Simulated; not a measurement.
Job for the program: U-wB97X-V/def2-TZVPP on CH3 (SMILES [CH3]), 2S+1 = 2.

Input:
```yaml
crystal:
  periodic: [false, false, false]
  atoms:
    - {symbol: C, position_ang: [-0.00000000, -0.00000000, -0.00000000]}
    - {symbol: H, position_ang: [1.06914183, -0.14558749, -0.00231834]}
    - {symbol: H, position_ang: [-0.66064567, -0.85310733, 0.00453146]}
    - {symbol: H, position_ang: [-0.40849616, 0.99869481, -0.00221313]}
basis:
  gaussian:
    orbitals: def2-TZVPP
hamiltonian:
  xc: {name: wB97X-V}
magnetization: {spin_polarized: true, initial_magnetization: 1}
accuracy: high
relax: {f_tol: 0.0005, max_steps: 60}
output: {forces: true}
```

The log:

```
WARN dft: RAYON_NUM_THREADS=1 ignored (pool sized by the plan → 1); use --threads N
Functional definition: wB97X-V
integrals: 0.07 GiB planned
1308 factors; integrals over basis functions are off by at most 1.9e-9 eV
integrals: 0.13 GiB planned
213 factors; integrals over basis functions are off by at most 9.6e-10 eV
mean field: 0.38 GiB planned
mean field evaluation 1: about -1082.9708 eV, gradient 1.5e1 eV
mean field evaluation 2: about -1083.6776 eV, gradient 8.6e0 eV
mean field evaluation 4: about -1084.0083 eV, gradient 1.1e-1 eV
mean field evaluation 8: about -1084.0128 eV, gradient 8.0e-4 eV
mean field evaluation 16: about -1084.0128 eV, gradient 6.7e-8 eV
mean field -1084.01278012 eV, -39.8367348992 hartree, gradient 1.2e-8 eV, S^2 0.753089; 0 other end points of the search recorded, 0 dependent functions left out
the calculation of the forces begins
reference -1084.01278005 eV, -39.8367348964 hartree; 5, 4 occupied and 68, 69 virtual orbitals, 1308 factors
relax step   1: F+E_penalty+E_count = -1084.01278012 eV  Δ(F+E_penalty+E_count) = +0.000e0 eV  max|allowed force component| = 5.989e-2 eV/Å  Δτ_max = 0.0000 Å  (27 SCF iters, accepted)
these checks for a lower state are left out or cut short: starts, cluster_reference, orbital_swaps, neighbouring_geometries, increment
integrals: 0.07 GiB planned
1308 factors; integrals over basis functions are off by at most 1.9e-9 eV
integrals: 0.13 GiB planned
213 factors; integrals over basis functions are off by at most 9.6e-10 eV
mean field: 0.38 GiB planned
mean field -1084.01292098 eV, -39.8367400758 hartree, gradient 2.9e-8 eV, S^2 0.753100; 0 other end points of the search recorded, 0 dependent functions left out
the calculation of the forces begins
reference -1084.01292091 eV, -39.8367400730 hartree; 5, 4 occupied and 68, 69 virtual orbitals, 1308 factors
relax step   2: F+E_penalty+E_count = -1084.01292098 eV  Δ(F+E_penalty+E_count) = -1.409e-4 eV  max|allowed force component| = 1.468e-2 eV/Å  Δτ_max = 0.0012 Å  (26 SCF iters, accepted)
these checks for a lower state are left out or cut short: starts, cluster_reference, orbital_swaps, neighbouring_geometries, increment
integrals: 0.07 GiB planned
1308 factors; integrals over basis functions are off by at most 1.9e-9 eV
integrals: 0.13 GiB planned
213 factors; integrals over basis functions are off by at most 9.6e-10 eV
mean field: 0.38 GiB planned
mean field evaluation 32: about -1084.0129 eV, gradient 1.8e-8 eV
mean field -1084.01293004 eV, -39.8367404086 hartree, gradient 1.8e-8 eV, S^2 0.753103; 0 other end points of the search recorded, 0 dependent functions left out
the calculation of the forces begins
reference -1084.01292996 eV, -39.8367404058 hartree; 5, 4 occupied and 68, 69 virtual orbitals, 1308 factors
relax step   3: F+E_penalty+E_count = -1084.01293004 eV  Δ(F+E_penalty+E_count) = -9.055e-6 eV  max|allowed force component| = 3.923e-5 eV/Å  Δτ_max = 0.0004 Å  (25 SCF iters, accepted)
integrals: 0.07 GiB planned
1308 factors; integrals over basis functions are off by at most 1.9e-9 eV
integrals: 0.13 GiB planned
213 factors; integrals over basis functions are off by at most 9.6e-10 eV
mean field: 0.38 GiB planned
mean field -1084.01293004 eV, -39.8367404086 hartree, gradient 1.8e-8 eV, S^2 0.753103; 1 other end points of the search recorded, 0 dependent functions left out
the calculation of the forces begins
reference -1084.01292996 eV, -39.8367404058 hartree; 5, 4 occupied and 68, 69 virtual orbitals, 1308 factors
Total energy: -1084.01292996 eV, -39.8367404058 hartree
Atom 0 at    -0.000000     0.000000    -0.000000 Å, force    -0.000001     0.000000     0.000000 eV/Å
Atom 1 at     1.070782    -0.145811    -0.002322 Å, force     0.000039    -0.000005    -0.000000 eV/Å
Atom 2 at    -0.661659    -0.854416     0.004538 Å, force    -0.000024    -0.000031     0.000000 eV/Å
Atom 3 at    -0.409123     1.000227    -0.002217 Å, force    -0.000014     0.000037    -0.000000 eV/Å
Dipole moment:    -0.000000     0.000000     0.000000 e Å
```

The calculation finished and met its thresholds.

Cost: very roughly 25 core-seconds.
